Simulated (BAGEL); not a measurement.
# C3H3PS (SMILES c1cscp1) at HF/def2-SVP (density fitting with qzvpp-jkfit)

What is the vertical ionisation energy of C3H3PS at HF/def2-SVP (density fitting with qzvpp-jkfit)? 

The calculation is run with BAGEL 1.2.2.

### Step 1. The molecule

The species is C3H3PS (8 atoms), meant as a singlet with charge 0. As SMILES, `c1cscp1`. The coordinates come from a GFN2-xTB relaxation.

Bond lengths: C1–C2 1.352 Å, C2–S3 1.714 Å, S3–C4 1.714 Å, C1–P5 1.769 Å, C4–P5 1.704 Å, C1–H6 1.078 Å, C2–H7 1.075 Å, C4–H8 1.076 Å. Some angles: C1–C2–S3 116.8°, C2–C1–P5 117.4°, C2–S3–C4 94.6°, S3–C4–P5 118.6°, C1–P5–C4 92.6°, C1–C2–H7 126.1°, S3–C2–H7 117.1°, C2–C1–H6 121.4°, P5–C1–H6 121.2°, S3–C4–H8 116.4°.

### Step 2. A single-point energy at HF/def2-SVP (density fitting with qzvpp-jkfit)

input.json

```json
{ "bagel" : [

{
  "title" : "molecule",
  "basis" : "svp",
  "df_basis" : "qzvpp-jkfit",
  "angstrom" : true,
  "geometry" : [
    { "atom" : "C", "xyz" : [       0.177160,       0.992360,       0.522130 ] },
    { "atom" : "C", "xyz" : [       1.065400,      -0.012380,       0.349710 ] },
    { "atom" : "S", "xyz" : [       0.507980,      -1.401950,      -0.484870 ] },
    { "atom" : "C", "xyz" : [      -1.074370,      -0.789780,      -0.727190 ] },
    { "atom" : "P", "xyz" : [      -1.450900,       0.760440,      -0.128880 ] },
    { "atom" : "H", "xyz" : [       0.448150,       1.900660,       1.036600 ] },
    { "atom" : "H", "xyz" : [       2.086390,      -0.019920,       0.686920 ] },
    { "atom" : "H", "xyz" : [      -1.759810,      -1.429430,      -1.254410 ] }
  ]
},

{
  "title" : "hf"
},

{
  "title" : "print",
  "file" : "orbitals.molden",
  "orbitals" : true
}

]}
```

Launch:

```sh
BAGEL_NUM_THREADS=1 BAGEL input.json > input.out
```

The log of the run:

```text
* using 1 threads per process

  ===============================================================
  ===============================================================

  *** Geometry ***

  { "atom" : "C", "xyz" : [      0.334784,      1.875289,      0.986683 ] },
  { "atom" : "C", "xyz" : [      2.013314,     -0.023395,      0.660856 ] },
  { "atom" : "S", "xyz" : [      0.959943,     -2.649302,     -0.916272 ] },
  { "atom" : "C", "xyz" : [     -2.030265,     -1.492468,     -1.374190 ] },
  { "atom" : "P", "xyz" : [     -2.741804,      1.437023,     -0.243548 ] },
  { "atom" : "H", "xyz" : [      0.846881,      3.591727,      1.958890 ] },
  { "atom" : "H", "xyz" : [      3.942706,     -0.037643,      1.298091 ] },
  { "atom" : "H", "xyz" : [     -3.325559,     -2.701231,     -2.370491 ] },

  Number of auxiliary basis functions:      535

  Since a DF basis is specified, we compute 2- and 3-index integrals:
    o Being stored without compression. Storage requirement is 0.037 GB

  Number of basis functions:       93
  Number of electrons      :       52

    * METHOD: MOLECULE                             0.35

  *** RHF ***

  === Nuclear Repulsion ===
   257.5239225406

      * DIIS with orbital gradients will be used.

  === RHF iteration (svp) ===
      0       -853.13887869          0.01193785           0.09
      1       -853.23418227          0.00704236           0.09
      2       -853.26311789          0.00143209           0.08
      3       -853.26580048          0.00040917           0.08
      4       -853.26600571          0.00019621           0.08
      5       -853.26607451          0.00008600           0.08
      6       -853.26609698          0.00004218           0.09
      7       -853.26610276          0.00001124           0.08
      8       -853.26610307          0.00000459           0.08
      9       -853.26610309          0.00000221           0.09
     10       -853.26610310          0.00000110           0.08
     11       -853.26610311          0.00000054           0.08
     12       -853.26610311          0.00000029           0.08
     13       -853.26610311          0.00000011           0.08
     14       -853.26610311          0.00000004           0.08
     15       -853.26610311          0.00000002           0.08
     16       -853.26610311          0.00000001           0.08
    * SCF iteration converged.

    * Permanent dipole moment:
           (   -0.450599,     0.140977,    -0.084739) a.u.

    * METHOD: HF                                   1.62

    * METHOD: PRINT                                0.02

  ===============================================================
```

It took 2.2 s on 1 thread of Intel Xeon at 2.60GHz (Ice Lake), shared host; peak memory 0.15 GiB.

### Step 3. The doublet cation, same level

input.json

```json
{ "bagel": [

{
  "title": "molecule",
  "basis": "svp",
  "df_basis": "qzvpp-jkfit",
  "angstrom": true,
  "geometry": [
    { "atom": "C", "xyz": [    0.177160,    0.992360,    0.522130 ] },
    { "atom": "C", "xyz": [    1.065400,   -0.012380,    0.349710 ] },
    { "atom": "S", "xyz": [    0.507980,   -1.401950,   -0.484870 ] },
    { "atom": "C", "xyz": [   -1.074370,   -0.789780,   -0.727190 ] },
    { "atom": "P", "xyz": [   -1.450900,    0.760440,   -0.128880 ] },
    { "atom": "H", "xyz": [    0.448150,    1.900660,    1.036600 ] },
    { "atom": "H", "xyz": [    2.086390,   -0.019920,    0.686920 ] },
    { "atom": "H", "xyz": [   -1.759810,   -1.429430,   -1.254410 ] }
  ]
},
{
  "title": "uhf",
  "charge": 1,
  "nopen": 1
},
{
  "title": "print",
  "file": "orbitals.molden",
  "orbitals": true
}

]}
```

Launch:

```sh
BAGEL_NUM_THREADS=1 BAGEL input.json > input.out
```

The log of the run:

```text
* using 1 threads per process

  ===============================================================
  ===============================================================

  *** Geometry ***

  { "atom" : "C", "xyz" : [      0.334784,      1.875289,      0.986683 ] },
  { "atom" : "C", "xyz" : [      2.013314,     -0.023395,      0.660856 ] },
  { "atom" : "S", "xyz" : [      0.959943,     -2.649302,     -0.916272 ] },
  { "atom" : "C", "xyz" : [     -2.030265,     -1.492468,     -1.374190 ] },
  { "atom" : "P", "xyz" : [     -2.741804,      1.437023,     -0.243548 ] },
  { "atom" : "H", "xyz" : [      0.846881,      3.591727,      1.958890 ] },
  { "atom" : "H", "xyz" : [      3.942706,     -0.037643,      1.298091 ] },
  { "atom" : "H", "xyz" : [     -3.325559,     -2.701231,     -2.370491 ] },

  Number of auxiliary basis functions:      535

  Since a DF basis is specified, we compute 2- and 3-index integrals:
    o Being stored without compression. Storage requirement is 0.037 GB

  Number of basis functions:       93
  Number of electrons      :       52

    * METHOD: MOLECULE                             0.29

  *** Open-shell HF ***

  === Nuclear Repulsion ===
   257.5239225406

      * DIIS with orbital gradients will be used.

  === UHF iteration (svp) ===
      0       -852.83677944          0.02297852           0.17
      1       -852.94608082          0.01100778           0.17
      2       -852.96381488          0.00551147           0.17
      3       -852.96980148          0.00125749           0.18
      4       -852.97118362          0.00065612           0.17
      5       -852.97182122          0.00047146           0.17
      6       -852.97288604          0.00045663           0.17
      7       -852.97376187          0.00039889           0.17
      8       -852.97490628          0.00035677           0.17
      9       -852.97699994          0.00024010           0.18
     10       -852.97755052          0.00011846           0.17
     11       -852.97762834          0.00005489           0.17
     12       -852.97763489          0.00005714           0.17
     13       -852.97762424          0.00008197           0.17
     14       -852.97763733          0.00001108           0.17
     15       -852.97763766          0.00000759           0.19
     16       -852.97763783          0.00000485           0.20
     17       -852.97763789          0.00000334           0.20
     18       -852.97763795          0.00000242           0.17
     19       -852.97763799          0.00000085           0.17
     20       -852.97763799          0.00000058           0.17
     21       -852.97763800          0.00000043           0.17
     22       -852.97763800          0.00000026           0.17
     23       -852.97763800          0.00000016           0.17
     24       -852.97763800          0.00000009           0.17
     25       -852.97763800          0.00000004           0.17
     26       -852.97763800          0.00000001           0.17
     27       -852.97763800          0.00000001           0.17
    * SCF iteration converged.

    * S^2 (UHF) is 0.8898

    * Permanent dipole moment:
           (    0.007647,     0.039113,     0.020769) a.u.

    * METHOD: UHF                                  5.03

    * METHOD: PRINT                                0.02

  ===============================================================
```

Wall time 5.7 s (1 thread of Intel Xeon at 2.60GHz (Ice Lake), shared host); peak memory 0.15 GiB.

### Step 4. What came out

Level: HF/def2-SVP (density fitting with qzvpp-jkfit).

| quantity | value |
| --- | --- |
| singlet C3H3PS: total energy | -853.26610 Eh |
| singlet C3H3PS: dipole moment | 1.22 D |
| singlet C3H3PS: HOMO energy | -8.84 eV |
| singlet C3H3PS: LUMO energy | 2.16 eV |
| singlet C3H3PS: HOMO–LUMO gap | 11.00 eV |
| doublet cation: total energy | -852.97764 Eh |
| doublet cation: ⟨S²⟩ | 0.890 |
| vertical ionisation energy (to the doublet cation) | 7.850 eV |

What this shows: Removing an electron at fixed nuclei costs 7.85 eV (757 kJ/mol). The negative HOMO energy of the first species, 8.84 eV, lies 0.99 eV above that difference. ⟨S²⟩ (doublet cation) is 0.89 where a pure doublet has 0.75: the reference is spin-contaminated.
